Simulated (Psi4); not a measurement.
# BLYP/def2-TZVP run of AlHCl2 (SMILES [H][Al]([Cl])[Cl])

What is the vertical singlet–triplet gap of AlHCl2 at BLYP/def2-TZVP? The job is set up through a Python script.

The results are computed with Psi4 1.11.

2 further runs of the same task are left out: 2 set aside as unsound or not needed.

### Step 1. The system as given

The species is AlHCl2 (4 atoms), meant as a singlet with charge 0. SMILES: `[H][Al]([Cl])[Cl]`. Geometry: a GFN2-xTB relaxation, a rough one for these elements and not checked as a minimum.

Bond lengths: Al1–Cl2 2.022 Å, Al1–Cl3 2.023 Å, Al1–H4 1.522 Å. Angles: Cl2–Al1–Cl3 124.1°, Cl2–Al1–H4 118.0°, Cl3–Al1–H4 117.9°.

### Step 2. The energy at BLYP/def2-TZVP

File job.py:

```python
import psi4

psi4.set_memory('1600 MB')
psi4.set_num_threads(1)
psi4.core.set_output_file('run.log', False)

molecule = psi4.geometry("""
0 1
Al    -0.09023442    -0.15242531    -0.00079368
Cl     3.72625646    -0.34506399     0.02698529
Cl    -2.07053512     3.11784024    -0.02991436
H     -1.56546802    -2.62035094     0.00374166
units au
symmetry c1
no_reorient
no_com
""")

options = {'basis': 'def2-TZVP', 'puream': True, 'e_convergence': 1e-09, 'd_convergence': 1e-08, 'scf_type': 'pk', 'dft_radial_points': 99, 'dft_spherical_points': 590}
psi4.set_options(options)

e_tot, wfn = psi4.energy("blyp", molecule=molecule, return_wfn=True)
psi4.oeprop(wfn, "QUADRUPOLE", "LOWDIN_CHARGES", "DIPOLE", title="BLYP")
print(f'blyp energy: {e_tot:.10f} Eh')
```

Run with:

```
python job.py
```

run.log:

```text
[...]
  Running in c1 symmetry.
[...]
  Nuclear repulsion =  168.858064394059824
[...]
  Multiplicity = 1
[...]
  Nalpha       = 24
  Nbeta        = 24
[...]
    Number of basis functions: 117
[...]
   @RKS iter   1: -1163.45836504694739   -7.04658e-02   5.27574e-03 DIIS/ADIIS
[...]
   @RKS iter  11: -1163.59129250448768    2.27374e-13   5.20607e-09 DIIS
[...]
    Orbital Energies [Eh]
    ---------------------
    Doubly Occupied:
       1A   -100.718241     2A   -100.718136     3A    -55.463582
       4A     -9.169659     5A     -9.169537     6A     -6.995715
       7A     -6.995598     8A     -6.993160     9A     -6.993038
      10A     -6.991997    11A     -6.991876    12A     -3.971281
      13A     -2.584867    14A     -2.579032    15A     -2.576376
      16A     -0.755500    17A     -0.744566    18A     -0.407533
      19A     -0.348297    20A     -0.328243    21A     -0.315183
      22A     -0.299915    23A     -0.291360    24A     -0.283325
[...]
  @RKS Final Energy: -1163.59129250448768
   => Energetics <=
    Nuclear Repulsion Energy =            168.8580643940598236
    One-Electron Energy =               -1945.6590360731338478
    Two-Electron Energy =                 688.8563334665518596
    DFT Exchange-Correlation Energy =     -75.6466542919654898
    Empirical Dispersion Energy =           0.0000000000000000
    VV10 Nonlocal Energy =                  0.0000000000000000
    Total Energy =                      -1163.5912925044876829
[...]
 Multipole Moments:
 ------------------------------------------------------------------------------------
     Multipole            Electronic (a.u.)      Nuclear  (a.u.)        Total (a.u.)
 ------------------------------------------------------------------------------------
 L = 1.  Multiply by 2.5417464519 to convert [e a0] to [Debye]
 Dipole X            :        -25.4971320           25.4087473           -0.0883847
 Dipole Y            :        -42.6870636           42.5353163           -0.1517473
 Dipole Z            :          0.0554883           -0.0563704           -0.0008821
 Magnitude           :                                                    0.1756129
 L = 2.  Multiply by 1.3450342976 to convert [e a0^2] to [Debye ang]
 Quadrupole XX       :       -342.0210571          311.4822885          -30.5387686
 Quadrupole XY       :        127.6475441         -127.3228311            0.3247130
[...]
```

Standard output:

```text
blyp energy: -1163.5912925045 Eh
```

Run time: 8.1 s. Hardware: 1 thread of Intel Xeon 6975P-C (Granite Rapids), shared host; peak memory 0.69 GiB.

### Step 3. The triplet: energy and forces at UBLYP/def2-TZVP

File job.py:

```python
import psi4

psi4.set_memory(1600000000)
psi4.set_num_threads(1)
psi4.core.set_output_file('alcl2h.out', False)

m = psi4.geometry("""
0 3
Al
Cl 1 2.022225
Cl 1 2.023165 2 124.08814
H 1 1.52151 2 117.97825 3 -179.9215
symmetry c1
""")

psi4.set_options({
    'reference': 'uks',
    'puream': True,
    'e_convergence': 1e-09,
    'd_convergence': 1e-08,
    'scf_type': 'pk',
    'dft_radial_points': 99,
    'dft_spherical_points': 590,
    'maxiter': 200,
})

e, wfn = psi4.gradient('blyp/def2-TZVP', molecule=m, return_wfn=True)
psi4.oeprop(wfn, 'DIPOLE', 'WIBERG_LOWDIN_INDICES', 'MAYER_INDICES', title='BLYP')
print('gradient / Eh bohr^-1')
print(e.np.round(6))
print(f'energy = {wfn.energy():.10f} Eh')
```

Run with:

```
python job.py
```

alcl2h.out:

```text
[...]
  Running in c1 symmetry.
[...]
  Nuclear repulsion =  168.858061372534621
[...]
  Multiplicity = 3
[...]
  Nalpha       = 25
  Nbeta        = 23
[...]
    Number of basis functions: 117
[...]
   @UKS iter   1: -1163.22042134033859    1.67478e-01   4.89770e-03 ADIIS/DIIS
[...]
   @UKS iter  16: -1163.38072517629598   -1.00044e-11   7.41261e-09 DIIS
[...]
   @S^2 Observed:                2.003115826E+00
[...]
    Orbital Energies [Eh]
    ---------------------
    Alpha Occupied:
       1A   -100.748957     2A   -100.748871     3A    -55.447680
       4A     -9.198874     5A     -9.198806     6A     -7.027834
       7A     -7.027754     8A     -7.022460     9A     -7.022393
      10A     -7.019874    11A     -7.019811    12A     -3.959980
      13A     -2.569263    14A     -2.568892    15A     -2.568648
      16A     -0.780973    17A     -0.771128    18A     -0.439895
      19A     -0.372150    20A     -0.371292    21A     -0.332058
      22A     -0.329829    23A     -0.320135    24A     -0.315981
      25A     -0.088600
    Alpha Virtual:
[...]
  @UKS Final Energy: -1163.38072517629598
   => Energetics <=
    Nuclear Repulsion Energy =            168.8580613725346211
    One-Electron Energy =               -1944.6997615255349956
    Two-Electron Energy =                 688.0283187233757189
    DFT Exchange-Correlation Energy =     -75.5673437466713125
    Empirical Dispersion Energy =           0.0000000000000000
    VV10 Nonlocal Energy =                  0.0000000000000000
    Total Energy =                      -1163.3807251762959822
[...]
  -Total Gradient:
     Atom            X                  Y                   Z
    ------   -----------------  -----------------  -----------------
       1       -0.000247433793     0.001898340925     0.001336559725
       2        0.000063180464     0.005158425405    -0.049660278312
       3        0.000063137265    -0.037934648176     0.031908125338
       4        0.000121066399     0.030876468561     0.016414980952
[...]
 Multipole Moments:
 ------------------------------------------------------------------------------------
     Multipole            Electronic (a.u.)      Nuclear  (a.u.)        Total (a.u.)
 ------------------------------------------------------------------------------------
 L = 1.  Multiply by 2.5417464519 to convert [e a0] to [Debye]
 Dipole X            :         -0.0010878           -0.0017603           -0.0028481
 Dipole Y            :          1.7006292           -1.7292551           -0.0286260
 Dipole Z            :          0.9027535           -0.9181488           -0.0153953
 Magnitude           :                                                    0.0326278
[...]
```

The script printed:

```text
gradient / Eh bohr^-1
[[-2.4700e-04  1.8980e-03  1.3370e-03]
 [ 6.3000e-05  5.1580e-03 -4.9660e-02]
 [ 6.3000e-05 -3.7935e-02  3.1908e-02]
 [ 1.2100e-04  3.0876e-02  1.6415e-02]]
energy = -1163.3807251763 Eh
```

It took 22 s on 1 thread of Intel Xeon 6975P-C (Granite Rapids), shared host; peak memory 0.7 GiB.

### Step 4. Summary of results

Level: BLYP/def2-TZVP.

| quantity | value |
| --- | --- |
| singlet: total energy | -1163.59129 Eh |
| singlet: dipole moment | 0.45 D |
| singlet: HOMO energy | -7.71 eV |
| singlet: LUMO energy | -1.86 eV |
| singlet: HOMO–LUMO gap | 5.85 eV |
| triplet: total energy | -1163.38073 Eh |
| triplet: dipole moment | 0.08 D |
| triplet: HOMO energy (highest over α and β) | -2.41 eV |
| triplet: ⟨S²⟩ | 2.003 |
| triplet: largest force on an atom | 2.567 eV/Å |
| vertical energy of the triplet above the singlet | 5.730 eV |

In words: At this shape the triplet lies 5.73 eV (553 kJ/mol) above the singlet.
